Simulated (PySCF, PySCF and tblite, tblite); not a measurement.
# C3H6O: conformers and averaged spectra, part 3 of 4

PySCF and tblite. Atoms count from 0. The steps go on from the part before.

## Step 19: Couplings, conformer 1: B3LYP/pcJ-1

Job settings and geometry (Å):

```
{"job": {"xc": "B3LYP", "basis": "pcJ-1", "kind": "j"}, "charge": 0, "multiplicity": 1}
C     -1.379269    -0.327017     0.184430
C     -0.478283     0.615042    -0.093937
C      1.000585     0.375572    -0.159923
O      1.376874    -0.965733    -0.064359
H     -1.065039    -1.351724     0.403676
H     -2.448528    -0.105860     0.217570
H     -0.802126     1.644622    -0.291271
H      1.488475     0.902629     0.679689
H      1.399242     0.856853    -1.078539
H      0.971870    -1.433965    -0.803066
```

Log:

```text
coarse grid: 8064 points
cycle   1  E = -193.0020275533  dE =  3.350e-01  |g| = 6.839e-01  |ddm| = 2.380e+00
cycle   2  E = -192.9041855536  dE =  9.784e-02  |g| = 1.015e+00  |ddm| = 1.387e+00
cycle   3  E = -193.0879982692  dE = -1.838e-01  |g| = 9.408e-02  |ddm| = 9.357e-01
cycle   4  E = -193.0894643245  dE = -1.466e-03  |g| = 4.560e-02  |ddm| = 9.924e-02
cycle   5  E = -193.0899316150  dE = -4.673e-04  |g| = 1.462e-02  |ddm| = 3.989e-02
cycle   6  E = -193.0899780517  dE = -4.644e-05  |g| = 4.495e-03  |ddm| = 1.225e-02
cycle   7  E = -193.0899829940  dE = -4.942e-06  |g| = 3.628e-04  |ddm| = 3.654e-03
final grid: 77064 points
cycle   8  E = -193.1323778695  dE = -9.508e-05  |g| = 4.782e-03  |ddm| = 1.382e-02
cycle   9  E = -193.1323762755  dE =  1.594e-06  |g| = 5.194e-03  |ddm| = 7.025e-03
cycle  10  E = -193.1323828089  dE = -6.533e-06  |g| = 5.722e-04  |ddm| = 3.992e-03
cycle  11  E = -193.1323828269  dE = -1.799e-08  |g| = 4.797e-04  |ddm| = 7.090e-04
cycle  12  E = -193.1323828657  dE = -3.878e-08  |g| = 1.430e-05  |ddm| = 3.392e-04
cycle  13  E = -193.1323828657  dE = -2.706e-11  |g| = 6.317e-06  |ddm| = 1.541e-05
converged SCF energy = -193.1323828657

Indirect spin-spin couplings (Hz)
  i      j    bonds     total        FC       PSO       DSO        SD
  0 C    1 C    1     78.036    87.808    -9.913     0.141         -
  0 C    2 C    2     -1.643    -1.272    -0.327    -0.045         -
  0 C    3 O    3     -1.646    -1.854     0.201     0.007         -
  0 C    4 H    1    165.738   164.691     0.439     0.608         -
  0 C    5 H    1    170.591   169.530     0.529     0.532         -
  0 C    6 H    2     -0.604     1.141    -1.201    -0.544         -
  0 C    7 H    3      5.395     5.506     0.274    -0.386         -
  0 C    8 H    3      5.724     5.825     0.365    -0.465         -
  0 C    9 H    4     -0.390    -0.225    -0.290     0.125         -
  1 C    2 C    1     44.807    46.238    -1.651     0.221         -
  1 C    3 O    2      0.329    -0.282     0.592     0.019         -
  1 C    4 H    2     -2.491    -0.491    -1.532    -0.468         -
  1 C    5 H    2      0.089     1.879    -1.264    -0.526         -
  1 C    6 H    1    159.868   158.810     0.298     0.760         -
  1 C    7 H    2     -6.666    -6.599     0.055    -0.122         -
  1 C    8 H    2     -2.933    -2.741    -0.070    -0.122         -
  1 C    9 H    3      0.757     0.803     0.006    -0.051         -
  2 C    3 O    1     20.907    21.298    -0.298    -0.094         -
  2 C    4 H    3      7.016     7.106    -0.028    -0.062         -
  2 C    5 H    3     10.607    10.722     0.362    -0.477         -
  2 C    6 H    2     11.119    11.289     0.035    -0.205         -
  2 C    7 H    1    147.283   146.203     0.162     0.918         -
  2 C    8 H    1    143.011   141.850     0.243     0.919         -
  2 C    9 H    2     -3.291    -3.374     0.641    -0.559         -
  3 O    4 H    4     -0.239    -0.239     0.128    -0.129         -
  3 O    5 H    4     -0.635    -0.667    -0.180     0.212         -
  3 O    6 H    3     -1.808    -2.068    -0.041     0.301         -
  3 O    7 H    2    -15.132   -14.483    -0.778     0.130         -
  3 O    8 H    2     -2.434    -2.002    -0.651     0.220         -
  3 O    9 H    1    -70.370   -57.729   -12.316    -0.326         -
  4 H    5 H    2      2.241     2.003     3.670    -3.431         -
  4 H    6 H    3     18.357    18.917     2.681    -3.242         -
  4 H    7 H    4     -3.897    -3.712     1.026    -1.210         -
  4 H    8 H    4     -3.041    -2.859     1.488    -1.670         -
  5 H    6 H    3     11.797    12.263     0.249    -0.715         -
  5 H    7 H    4     -3.940    -3.801     1.532    -1.672         -
  5 H    8 H    4     -2.801    -2.668     1.566    -1.699         -
  6 H    7 H    3      2.493     2.544     0.776    -0.827         -
  6 H    8 H    3      3.505     3.532     0.263    -0.290         -
  6 H    9 H    4     -0.741    -0.587     1.663    -1.817         -
  7 H    8 H    2    -21.427   -21.475     1.998    -1.949         -
  7 H    9 H    3     17.147    17.247     4.556    -4.656         -
  8 H    9 H    3      1.528     1.742     0.881    -1.095         -
```

Wall time 11 s (1 thread of Intel Xeon Platinum 8259CL at 2.50GHz, shared host); peak memory 0.76 GiB.

In short: HOMO -7.24 eV, LUMO 0.07 eV; dipole 1.55 D.

## Step 20: Couplings, conformer 2: B3LYP/pcJ-1

Job settings and geometry (Å):

```
{"job": {"xc": "B3LYP", "basis": "pcJ-1", "kind": "j"}, "charge": 0, "multiplicity": 1}
C      1.523222     0.260523    -0.290737
C      0.432807     0.116242     0.463102
C     -0.834171    -0.544759     0.016680
O     -1.961584     0.269268     0.213333
H      1.557913    -0.117815    -1.318362
H      2.424849     0.749562     0.087448
H      0.416071     0.509863     1.487361
H     -1.008933    -1.452251     0.619377
H     -0.731371    -0.877819    -1.036200
H     -1.809921     1.091841    -0.264529
```

Log:

```text
coarse grid: 8064 points
cycle   1  E = -193.0045810209  dE =  3.195e-01  |g| = 6.764e-01  |ddm| = 2.376e+00
cycle   2  E = -192.9157847918  dE =  8.880e-02  |g| = 9.912e-01  |ddm| = 1.168e+00
cycle   3  E = -193.0877695743  dE = -1.720e-01  |g| = 9.469e-02  |ddm| = 7.556e-01
cycle   4  E = -193.0894115955  dE = -1.642e-03  |g| = 3.627e-02  |ddm| = 9.205e-02
cycle   5  E = -193.0897266395  dE = -3.150e-04  |g| = 5.975e-03  |ddm| = 2.966e-02
cycle   6  E = -193.0897312375  dE = -4.598e-06  |g| = 3.787e-03  |ddm| = 6.174e-03
cycle   7  E = -193.0897348327  dE = -3.595e-06  |g| = 4.896e-04  |ddm| = 2.910e-03
final grid: 77064 points
cycle   8  E = -193.1321442805  dE = -9.547e-05  |g| = 5.185e-03  |ddm| = 1.392e-02
cycle   9  E = -193.1321409891  dE =  3.291e-06  |g| = 6.257e-03  |ddm| = 7.709e-03
cycle  10  E = -193.1321499186  dE = -8.929e-06  |g| = 1.058e-03  |ddm| = 4.640e-03
cycle  11  E = -193.1321500752  dE = -1.566e-07  |g| = 5.693e-04  |ddm| = 9.656e-04
cycle  12  E = -193.1321501460  dE = -7.083e-08  |g| = 1.102e-04  |ddm| = 3.828e-04
cycle  13  E = -193.1321501486  dE = -2.644e-09  |g| = 1.603e-05  |ddm| = 8.675e-05
cycle  14  E = -193.1321501487  dE = -5.161e-11  |g| = 2.184e-06  |ddm| = 1.142e-05
converged SCF energy = -193.1321501487

Indirect spin-spin couplings (Hz)
  i      j    bonds     total        FC       PSO       DSO        SD
  0 C    1 C    1     75.190    85.167   -10.110     0.134         -
  0 C    2 C    2      2.718     2.947    -0.188    -0.041         -
  0 C    3 O    3     -1.005    -0.874    -0.177     0.046         -
  0 C    4 H    1    163.480   162.471     0.469     0.539         -
  0 C    5 H    1    169.379   168.420     0.457     0.502         -
  0 C    6 H    2      1.612     3.331    -1.176    -0.543         -
  0 C    7 H    3      6.902     7.026     0.267    -0.390         -
  0 C    8 H    3      6.049     6.325    -0.280     0.005         -
  0 C    9 H    4     -0.249    -0.238     0.083    -0.094         -
  1 C    2 C    1     46.254    47.473    -1.439     0.220         -
  1 C    3 O    2      0.103    -0.533     0.624     0.013         -
  1 C    4 H    2     -1.348     0.606    -1.449    -0.505         -
  1 C    5 H    2     -0.914     0.898    -1.280    -0.531         -
  1 C    6 H    1    161.588   160.638     0.158     0.792         -
  1 C    7 H    2     -6.282    -6.194     0.044    -0.131         -
  1 C    8 H    2      0.977     1.318    -0.187    -0.154         -
  1 C    9 H    3      1.111     1.084    -0.022     0.049         -
  2 C    3 O    1     20.037    21.025    -0.897    -0.091         -
  2 C    4 H    3      8.319     8.421    -0.123     0.020         -
  2 C    5 H    3     13.716    13.788     0.387    -0.459         -
  2 C    6 H    2      2.985     3.143     0.055    -0.213         -
  2 C    7 H    1    147.274   146.222     0.143     0.909         -
  2 C    8 H    1    143.557   142.497     0.121     0.939         -
  2 C    9 H    2     -3.196    -3.272     0.642    -0.565         -
  3 O    4 H    4      0.650     0.623    -0.115     0.142         -
  3 O    5 H    4      0.685     0.730    -0.232     0.187         -
  3 O    6 H    3     -0.887    -0.921    -0.017     0.051         -
  3 O    7 H    2    -13.953   -13.267    -0.814     0.128         -
  3 O    8 H    2     -2.503    -2.044    -0.677     0.218         -
  3 O    9 H    1    -69.765   -57.248   -12.215    -0.302         -
  4 H    5 H    2      2.066     1.859     3.695    -3.488         -
  4 H    6 H    3     18.330    18.873     2.710    -3.252         -
  4 H    7 H    4     -2.701    -2.568     0.979    -1.112         -
  4 H    8 H    4     -0.749    -0.773    -1.496     1.520         -
  5 H    6 H    3     11.200    11.646     0.249    -0.695         -
  5 H    7 H    4     -2.167    -2.031     1.503    -1.639         -
  5 H    8 H    4     -0.786    -0.628     1.520    -1.679         -
  5 H    9 H    5      0.179     0.261     0.693    -0.776         -
  6 H    7 H    3      4.004     4.061     0.695    -0.752         -
  6 H    8 H    3     11.242    11.390     2.770    -2.918         -
  6 H    9 H    4     -0.346    -0.206     0.432    -0.572         -
  7 H    8 H    2    -14.798   -14.825     2.041    -2.015         -
  7 H    9 H    3     17.622    17.714     4.594    -4.685         -
  8 H    9 H    3      1.000     1.197     1.037    -1.235         -
```

It took 11 s on 1 thread of Intel Xeon Platinum 8259CL at 2.50GHz, shared host; peak memory 0.76 GiB.

In short: HOMO -7.37 eV, LUMO -0.26 eV; dipole 1.55 D.

## Step 21: Couplings, conformer 3: B3LYP/pcJ-1

Job settings and geometry (Å):

```
{"job": {"xc": "B3LYP", "basis": "pcJ-1", "kind": "j"}, "charge": 0, "multiplicity": 1}
C     -1.533886    -0.550401     0.005858
C     -0.272875    -0.351566     0.387454
C      0.653075     0.674261    -0.192281
O      1.849739     0.126942    -0.685539
H     -1.983767     0.039004    -0.800165
H     -2.167233    -1.303655     0.481875
H      0.142933    -0.964506     1.200151
H      0.851764     1.454975     0.572768
H      0.163191     1.181992    -1.037892
H      2.305942    -0.302393     0.045243
```

Log:

```text
coarse grid: 8064 points
cycle   1  E = -192.9991002615  dE =  3.222e-01  |g| = 6.853e-01  |ddm| = 2.384e+00
cycle   2  E = -192.9072692759  dE =  9.183e-02  |g| = 1.004e+00  |ddm| = 1.233e+00
cycle   3  E = -193.0850320623  dE = -1.778e-01  |g| = 9.092e-02  |ddm| = 7.979e-01
cycle   4  E = -193.0864957594  dE = -1.464e-03  |g| = 3.703e-02  |ddm| = 9.119e-02
cycle   5  E = -193.0868216972  dE = -3.259e-04  |g| = 5.990e-03  |ddm| = 3.096e-02
cycle   6  E = -193.0868258292  dE = -4.132e-06  |g| = 3.885e-03  |ddm| = 6.632e-03
cycle   7  E = -193.0868296252  dE = -3.796e-06  |g| = 4.213e-04  |ddm| = 2.808e-03
final grid: 77064 points
cycle   8  E = -193.1293602229  dE = -9.515e-05  |g| = 5.033e-03  |ddm| = 1.278e-02
cycle   9  E = -193.1293578458  dE =  2.377e-06  |g| = 5.818e-03  |ddm| = 7.251e-03
cycle  10  E = -193.1293654598  dE = -7.614e-06  |g| = 8.310e-04  |ddm| = 4.270e-03
cycle  11  E = -193.1293655285  dE = -6.873e-08  |g| = 5.136e-04  |ddm| = 8.311e-04
cycle  12  E = -193.1293655758  dE = -4.723e-08  |g| = 2.180e-05  |ddm| = 3.363e-04
cycle  13  E = -193.1293655758  dE = -1.296e-11  |g| = 1.908e-05  |ddm| = 2.660e-05
converged SCF energy = -193.1293655758

Indirect spin-spin couplings (Hz)
  i      j    bonds     total        FC       PSO       DSO        SD
  0 C    1 C    1     76.450    86.439   -10.123     0.134         -
  0 C    2 C    2      2.593     2.800    -0.166    -0.042         -
  0 C    3 O    3     -0.911    -1.009     0.056     0.043         -
  0 C    4 H    1    164.897   163.900     0.459     0.538         -
  0 C    5 H    1    169.081   168.103     0.475     0.503         -
  0 C    6 H    2      0.400     2.174    -1.247    -0.527         -
  0 C    7 H    3      6.911     7.020     0.260    -0.369         -
  0 C    8 H    3      6.550     6.823    -0.275     0.002         -
  0 C    9 H    4     -0.333    -0.278     0.316    -0.372         -
  1 C    2 C    1     47.571    48.732    -1.381     0.219         -
  1 C    3 O    2      0.505    -0.408     0.901     0.013         -
  1 C    4 H    2     -0.970     0.970    -1.433    -0.507         -
  1 C    5 H    2     -1.399     0.413    -1.278    -0.534         -
  1 C    6 H    1    156.545   155.431     0.318     0.797         -
  1 C    7 H    2     -3.021    -2.934     0.033    -0.120         -
  1 C    8 H    2     -2.618    -2.311    -0.153    -0.154         -
  1 C    9 H    3      1.149     1.168    -0.011    -0.009         -
  2 C    3 O    1     20.817    21.894    -0.986    -0.091         -
  2 C    4 H    3      8.357     8.455    -0.114     0.017         -
  2 C    5 H    3     13.786    13.849     0.395    -0.458         -
  2 C    6 H    2      3.561     3.719     0.060    -0.218         -
  2 C    7 H    1    141.606   140.461     0.233     0.911         -
  2 C    8 H    1    148.812   147.837     0.043     0.931         -
  2 C    9 H    2     -2.988    -3.164     0.768    -0.592         -
  3 O    4 H    4      0.441     0.364    -0.045     0.121         -
  3 O    5 H    4      0.224     0.186    -0.143     0.181         -
  3 O    6 H    3     -1.598    -1.467    -0.214     0.082         -
  3 O    7 H    2     -3.571    -3.122    -0.666     0.218         -
  3 O    8 H    2    -15.898   -15.175    -0.851     0.129         -
  3 O    9 H    1    -70.240   -57.316   -12.621    -0.303         -
  4 H    5 H    2      1.909     1.700     3.704    -3.495         -
  4 H    6 H    3     17.816    18.360     2.707    -3.251         -
  4 H    7 H    4     -2.447    -2.316     0.903    -1.034         -
  4 H    8 H    4     -0.730    -0.752    -1.484     1.506         -
  5 H    6 H    3     11.297    11.756     0.181    -0.640         -
  5 H    7 H    4     -1.794    -1.664     1.480    -1.609         -
  5 H    8 H    4     -0.607    -0.451     1.521    -1.677         -
  6 H    7 H    3      3.575     3.643     0.745    -0.813         -
  6 H    8 H    3     11.766    11.919     2.768    -2.921         -
  7 H    8 H    2    -14.990   -15.015     2.028    -2.004         -
  7 H    9 H    3      1.515     1.677     0.934    -1.096         -
  8 H    9 H    3     17.409    17.484     4.573    -4.648         -
```

Wall time 10 s (1 thread of Intel Xeon Platinum 8259CL at 2.50GHz, shared host); peak memory 0.76 GiB.

Key values: HOMO -7.46 eV, LUMO -0.16 eV; dipole 1.66 D.

## Step 22: Couplings, conformer 4: B3LYP/pcJ-1

Job settings and geometry (Å):

```
{"job": {"xc": "B3LYP", "basis": "pcJ-1", "kind": "j"}, "charge": 0, "multiplicity": 1}
C     -1.627379    -0.192044     0.345425
C     -0.568346     0.410482    -0.193070
C      0.803923    -0.174604    -0.262611
O      1.732508     0.778424     0.185202
H     -1.545389    -1.177282     0.816619
H     -2.617026     0.272277     0.334815
H     -0.669029     1.404280    -0.646356
H      1.003443    -0.461906    -1.317421
H      0.837630    -1.109400     0.333098
H      2.615666     0.450970    -0.009228
```

Log:

```text
coarse grid: 8064 points
cycle   1  E = -192.9983180933  dE =  3.293e-01  |g| = 6.886e-01  |ddm| = 2.385e+00
cycle   2  E = -192.9048672672  dE =  9.345e-02  |g| = 1.009e+00  |ddm| = 1.259e+00
cycle   3  E = -193.0856437169  dE = -1.808e-01  |g| = 7.928e-02  |ddm| = 8.118e-01
cycle   4  E = -193.0866413708  dE = -9.977e-04  |g| = 3.773e-02  |ddm| = 7.921e-02
cycle   5  E = -193.0869735688  dE = -3.322e-04  |g| = 7.344e-03  |ddm| = 3.020e-02
cycle   6  E = -193.0869812276  dE = -7.659e-06  |g| = 4.686e-03  |ddm| = 7.650e-03
cycle   7  E = -193.0869867333  dE = -5.506e-06  |g| = 2.300e-04  |ddm| = 3.359e-03
final grid: 77064 points
cycle   8  E = -193.1291363200  dE = -9.368e-05  |g| = 5.087e-03  |ddm| = 1.178e-02
cycle   9  E = -193.1291337903  dE =  2.530e-06  |g| = 5.881e-03  |ddm| = 7.563e-03
cycle  10  E = -193.1291418423  dE = -8.052e-06  |g| = 8.569e-04  |ddm| = 4.381e-03
cycle  11  E = -193.1291419107  dE = -6.844e-08  |g| = 6.044e-04  |ddm| = 8.849e-04
cycle  12  E = -193.1291419922  dE = -8.149e-08  |g| = 9.294e-05  |ddm| = 4.024e-04
cycle  13  E = -193.1291419940  dE = -1.847e-09  |g| = 1.581e-05  |ddm| = 7.438e-05
cycle  14  E = -193.1291419941  dE = -4.786e-11  |g| = 2.129e-06  |ddm| = 1.081e-05
converged SCF energy = -193.1291419941

Indirect spin-spin couplings (Hz)
  i      j    bonds     total        FC       PSO       DSO        SD
  0 C    1 C    1     77.450    87.413   -10.098     0.135         -
  0 C    2 C    2      3.361     3.580    -0.177    -0.042         -
  0 C    3 O    3     -4.164    -4.100    -0.106     0.042         -
  0 C    4 H    1    163.643   162.592     0.509     0.542         -
  0 C    5 H    1    169.582   168.575     0.501     0.505         -
  0 C    6 H    2      1.103     2.809    -1.161    -0.545         -
  0 C    7 H    3      6.521     6.646     0.223    -0.348         -
  0 C    8 H    3      6.364     6.653    -0.295     0.006         -
  0 C    9 H    4      1.172     1.169     0.521    -0.518         -
  1 C    2 C    1     51.496    52.713    -1.438     0.220         -
  1 C    3 O    2     -9.856   -10.099     0.246    -0.003         -
  1 C    4 H    2     -1.875     0.060    -1.427    -0.508         -
  1 C    5 H    2     -0.666     1.150    -1.290    -0.527         -
  1 C    6 H    1    163.273   162.300     0.174     0.799         -
  1 C    7 H    2     -7.300    -7.235     0.039    -0.103         -
  1 C    8 H    2     -2.506    -2.173    -0.184    -0.148         -
  1 C    9 H    3     10.838    10.897     0.687    -0.746         -
  2 C    3 O    1     19.088    20.235    -1.055    -0.092         -
  2 C    4 H    3      8.553     8.652    -0.118     0.019         -
  2 C    5 H    3     14.405    14.475     0.390    -0.461         -
  2 C    6 H    2      2.192     2.344     0.063    -0.215         -
  2 C    7 H    1    139.057   137.874     0.265     0.919         -
  2 C    8 H    1    144.476   143.427     0.110     0.939         -
  2 C    9 H    2     -2.366    -2.399     0.644    -0.611         -
  3 O    4 H    4      1.280     1.227    -0.079     0.133         -
  3 O    5 H    4      0.359     0.374    -0.185     0.171         -
  3 O    6 H    3     -2.289    -2.211    -0.072    -0.006         -
  3 O    7 H    2     -2.543    -2.060    -0.701     0.219         -
  3 O    8 H    2     -3.440    -2.947    -0.708     0.215         -
  3 O    9 H    1    -70.767   -57.885   -12.592    -0.291         -
  4 H    5 H    2      2.012     1.797     3.712    -3.496         -
  4 H    6 H    3     18.410    18.946     2.718    -3.253         -
  4 H    7 H    4     -3.057    -2.926     0.818    -0.950         -
  4 H    8 H    4     -0.919    -0.937    -1.491     1.508         -
  4 H    9 H    5     -0.283    -0.149     1.301    -1.435         -
  5 H    6 H    3     11.477    11.918     0.244    -0.685         -
  5 H    7 H    4     -2.855    -2.719     1.457    -1.593         -
  5 H    8 H    4     -0.796    -0.635     1.522    -1.683         -
  5 H    9 H    5      0.304     0.416     1.672    -1.785         -
  6 H    7 H    3      3.649     3.719     0.801    -0.870         -
  6 H    8 H    3     10.844    10.988     2.781    -2.925         -
  6 H    9 H    4     -0.378    -0.247     2.397    -2.528         -
  7 H    8 H    2    -11.731   -11.771     2.028    -1.988         -
  7 H    9 H    3      3.828     3.978     0.499    -0.649         -
  8 H    9 H    3     -0.268    -0.060     1.174    -1.382         -
```

It took 11 s on 1 thread of Intel Xeon Platinum 8259CL at 2.50GHz, shared host; peak memory 0.76 GiB.

In short: HOMO -7.18 eV, LUMO -0.09 eV; dipole 1.72 D.

[end of part 3 of 4]
